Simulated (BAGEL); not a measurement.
# CH5BS− (SMILES [BH2-]SC) at ROHF/6-311+G(d,p) (density fitting with qzvpp-jkfit)

What is the vertical doublet–quartet gap of CH5BS− at ROHF/6-311+G** (density fitting with qzvpp-jkfit)? 

The calculation is run with BAGEL 1.2.2.

1 further run of the same task is left out (set aside as unsound or not needed).

## Step 1: Starting point

The species is CH5BS− (8 atoms), meant as a doublet with charge -1. SMILES: `[BH2-]SC`. The shape is that of a GFN2-xTB optimisation.

Bond lengths: B1–S2 1.760 Å, B1–H4 1.195 Å, B1–H5 1.193 Å, C3–H6 1.082 Å, C3–H7 1.081 Å, C3–H8 1.082 Å. Angles: S2–B1–H4 121.1°, S2–B1–H5 120.2°, H4–B1–H5 118.6°, H6–C3–H7 112.6°, H6–C3–H8 112.4°, H7–C3–H8 112.6°. A long bond or contact: S2–C3 2.175 Å.

## Step 2: A single-point energy at ROHF/6-311+G(d,p) (density fitting with qzvpp-jkfit)

Input file job.json:

```json
{ "bagel" : [

{
  "title" : "molecule",
  "basis" : "6-311+gss.json",
  "df_basis" : "qzvpp-jkfit",
  "angstrom" : true,
  "geometry" : [
    { "atom" : "B", "xyz" : [   -0.944180,    1.016160,   -0.999290 ] },
    { "atom" : "S", "xyz" : [    0.679900,    0.337000,   -1.004870 ] },
    { "atom" : "C", "xyz" : [    0.807640,   -0.844480,    0.816650 ] },
    { "atom" : "H", "xyz" : [   -1.903120,    0.325970,   -1.179850 ] },
    { "atom" : "H", "xyz" : [   -1.104760,    2.187800,   -0.842700 ] },
    { "atom" : "H", "xyz" : [    0.706170,   -0.144060,    1.635140 ] },
    { "atom" : "H", "xyz" : [    1.772590,   -1.331700,    0.803180 ] },
    { "atom" : "H", "xyz" : [   -0.014250,   -1.546690,    0.771740 ] }
  ]
},
{
  "title" : "rohf",
  "charge" : -1,
  "nopen" : 1
},
{
  "title" : "print",
  "file" : "orbitals.molden",
  "orbitals" : true
}

]}
```

The basis set 6-311+G** is read from a file made from the Basis Set Exchange's data (not shown).

The run is started by

```bash
$ BAGEL_NUM_THREADS=1 BAGEL job.json > job.out
```

Output:

```text
* using 1 threads per process

  ===============================================================
  ===============================================================

  *** Geometry ***

  { "atom" : "B", "xyz" : [     -1.784242,      1.920264,     -1.888384 ] },
  { "atom" : "S", "xyz" : [      1.284825,      0.636838,     -1.898929 ] },
  { "atom" : "C", "xyz" : [      1.526218,     -1.595836,      1.543245 ] },
  { "atom" : "H", "xyz" : [     -3.596376,      0.615994,     -2.229593 ] },
  { "atom" : "H", "xyz" : [     -2.087694,      4.134343,     -1.592472 ] },
  { "atom" : "H", "xyz" : [      1.334468,     -0.272234,      3.089967 ] },
  { "atom" : "H", "xyz" : [      3.349710,     -2.516548,      1.517790 ] },
  { "atom" : "H", "xyz" : [     -0.026929,     -2.922821,      1.458377 ] },

  Number of auxiliary basis functions:      368

  Since a DF basis is specified, we compute 2- and 3-index integrals:
    o Being stored without compression. Storage requirement is 0.032 GB

  Number of basis functions:      104
  Number of electrons      :       32

    * METHOD: MOLECULE                             0.16

  *** Open-shell HF ***

  === Nuclear Repulsion ===
    87.6148761818

      * DIIS with orbital gradients will be used.

  === ROHF iteration (6-311+gss.json) ===
      0       -462.74361772          0.04269117           0.09
      1       -462.87512683          0.02859618           0.10
      2       -462.91961343          0.01818481           0.10
      3       -462.95364374          0.00182251           0.09
      4       -462.95464193          0.00089448           0.10
      5       -462.95508581          0.00068299           0.09
      6       -462.95547936          0.00055797           0.09
      7       -462.95631568          0.00034655           0.09
      8       -462.95671281          0.00022747           0.09
      9       -462.95687286          0.00013751           0.09
     10       -462.95694464          0.00008662           0.09
     11       -462.95697779          0.00005059           0.10
     12       -462.95700366          0.00003596           0.10
     13       -462.95699540          0.00001437           0.09
     14       -462.95700128          0.00000633           0.10
     15       -462.95700390          0.00000245           0.10
     16       -462.95700462          0.00000108           0.09
     17       -462.95700461          0.00000051           0.09
     18       -462.95700457          0.00000028           0.09
     19       -462.95700459          0.00000015           0.09
     20       -462.95700461          0.00000011           0.09
     21       -462.95700460          0.00000008           0.10
     22       -462.95700460          0.00000004           0.10
     23       -462.95700462          0.00000001           0.10
     24       -462.95700462          0.00000001           0.09
    * SCF iteration converged.

    * S^2 (ROHF) is 0.7500

    * Permanent dipole moment:
           (   -0.937706,     0.858989,    -0.703650) a.u.

    * METHOD: ROHF                                 2.50

    * METHOD: PRINT                                0.03

  ===============================================================
```

It took 2.8 s on 1 thread of Arm Neoverse V1, shared host; peak memory 0.11 GiB.

## Step 3: The quartet

Input file input.json:

```json
{ "bagel" : [

{
  "title" : "molecule",
  "basis" : "6-311+gss.json",
  "df_basis" : "qzvpp-jkfit",
  "angstrom" : true,
  "geometry" : [
    { "atom" : "B", "xyz" : [   -0.944180,    1.016160,   -0.999290 ] },
    { "atom" : "S", "xyz" : [    0.679900,    0.337000,   -1.004870 ] },
    { "atom" : "C", "xyz" : [    0.807640,   -0.844480,    0.816650 ] },
    { "atom" : "H", "xyz" : [   -1.903120,    0.325970,   -1.179850 ] },
    { "atom" : "H", "xyz" : [   -1.104760,    2.187800,   -0.842700 ] },
    { "atom" : "H", "xyz" : [    0.706170,   -0.144060,    1.635140 ] },
    { "atom" : "H", "xyz" : [    1.772590,   -1.331700,    0.803180 ] },
    { "atom" : "H", "xyz" : [   -0.014250,   -1.546690,    0.771740 ] }
  ]
},
{
  "title" : "rohf",
  "charge" : -1,
  "nopen" : 3
},
{
  "title" : "print",
  "file" : "orbitals.molden",
  "orbitals" : true
}

]}
```

The basis set 6-311+G** is read from a file made from the Basis Set Exchange's data (not shown).

The run is started by

```bash
$ BAGEL_NUM_THREADS=1 BAGEL input.json > input.out
```

Output:

```text
* using 1 threads per process

  ===============================================================
  ===============================================================

  *** Geometry ***

  { "atom" : "B", "xyz" : [     -1.784242,      1.920264,     -1.888384 ] },
  { "atom" : "S", "xyz" : [      1.284825,      0.636838,     -1.898929 ] },
  { "atom" : "C", "xyz" : [      1.526218,     -1.595836,      1.543245 ] },
  { "atom" : "H", "xyz" : [     -3.596376,      0.615994,     -2.229593 ] },
  { "atom" : "H", "xyz" : [     -2.087694,      4.134343,     -1.592472 ] },
  { "atom" : "H", "xyz" : [      1.334468,     -0.272234,      3.089967 ] },
  { "atom" : "H", "xyz" : [      3.349710,     -2.516548,      1.517790 ] },
  { "atom" : "H", "xyz" : [     -0.026929,     -2.922821,      1.458377 ] },

  Number of auxiliary basis functions:      368

  Since a DF basis is specified, we compute 2- and 3-index integrals:
    o Being stored without compression. Storage requirement is 0.032 GB

  Number of basis functions:      104
  Number of electrons      :       32

    * METHOD: MOLECULE                             0.16

  *** Open-shell HF ***

  === Nuclear Repulsion ===
    87.6148761818

      * DIIS with orbital gradients will be used.

  === ROHF iteration (6-311+gss.json) ===
      0       -462.60668662          0.04251095           0.09
      1       -462.75621908          0.02665106           0.10
      2       -462.80912194          0.01559139           0.10
      3       -462.83512519          0.00231078           0.10
      4       -462.83864371          0.00095209           0.10
      5       -462.83951306          0.00035638           0.09
      6       -462.83977751          0.00022474           0.09
      7       -462.83988255          0.00015962           0.10
      8       -462.83995584          0.00008393           0.09
      9       -462.84000086          0.00004324           0.10
     10       -462.84001729          0.00002170           0.10
     11       -462.84002900          0.00001662           0.10
     12       -462.84002697          0.00000995           0.10
     13       -462.84003058          0.00000862           0.10
     14       -462.84002969          0.00000560           0.10
     15       -462.84003069          0.00000377           0.10
     16       -462.84003098          0.00000231           0.10
     17       -462.84003132          0.00000132           0.10
     18       -462.84003160          0.00000080           0.10
     19       -462.84003156          0.00000044           0.10
     20       -462.84003160          0.00000034           0.10
     21       -462.84003155          0.00000019           0.09
     22       -462.84003155          0.00000010           0.10
     23       -462.84003157          0.00000007           0.10
     24       -462.84003156          0.00000003           0.10
     25       -462.84003159          0.00000002           0.10
     26       -462.84003159          0.00000001           0.10
     27       -462.84003159          0.00000001           0.10
     28       -462.84003159          0.00000001           0.10
    * SCF iteration converged.

    * S^2 (ROHF) is 3.7500

    * Permanent dipole moment:
           (   -1.606832,     0.874598,    -0.159465) a.u.

    * METHOD: ROHF                                 2.97

    * METHOD: PRINT                                0.03

  ===============================================================
```

Run time: 3.3 s. Hardware: 1 thread of Arm Neoverse V1, shared host; peak memory 0.11 GiB.

## Step 4: Summary of results

At ROHF/6-311+G** (density fitting with qzvpp-jkfit):

| quantity | value |
| --- | --- |
| doublet: total energy | -462.95700 Eh |
| doublet: ⟨S²⟩ | 0.750 |
| quartet: total energy | -462.84003 Eh |
| quartet: ⟨S²⟩ | 3.750 |
| vertical energy of the quartet above the doublet | 3.183 eV |

In words: At this shape the quartet lies 3.18 eV (307 kJ/mol) above the doublet.
